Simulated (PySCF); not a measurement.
Molecule: SMILES CS(C)=O, C2H6OS.

Geometry:
```
atom   x (Å)   y (Å)   z (Å)
  C1  -1.288   0.246  -0.364
  S2  -0.113  -1.027   0.176
  C3   1.386  -0.020  -0.011
  O4  -0.322  -1.192   1.652
  H5  -2.288  -0.179  -0.203
  H6  -1.145   0.481  -1.428
  H7  -1.159   1.136   0.268
  H8   1.287   0.871   0.626
  H9   2.215  -0.642   0.352
 H10   1.551   0.250  -1.065
```

Spin–spin couplings on one PBE0-D3(BJ)/def2-SVP geometry, PySCF, gas phase, non-relativistic, equivalent pairs averaged (without the spin–dipole term); isotopes ¹³C, ¹H, ¹⁷O; basis pcJ-1.

Task: How do the couplings (Hz) change with the functional? Times are CPU seconds on shared hosts with different chips, so compare them loosely.

Result: 
```
functional  functions  ¹J(C1,H5)  ²J(H5,H6)  ²J(C1,O4)  ³J(C1,H8)  core-s
        HF        172      176.7      -27.6      -10.8        5.5      14
       LDA        172      112.2       -7.7        0.8        4.4      17
       PBE        172      133.0      -11.2       -0.5        4.9      23
       KT2        172      141.2      -15.4        0.0        5.4      25
     B3LYP        172      145.9      -12.7       -2.4        5.1      18
      PBE0        172      137.5      -13.3       -2.6        4.8      25
     B97-2        172      131.5      -11.3       -2.2        4.7      24
 BHandHLYP        172      156.7      -15.9       -5.4        5.2     8.2
 CAM-B3LYP        172      143.3      -13.0       -2.6        5.0      32
```

Hardware used for the timed runs behind this: one thread of Arm Neoverse N1 (where recorded). Some machines were shared with other jobs.
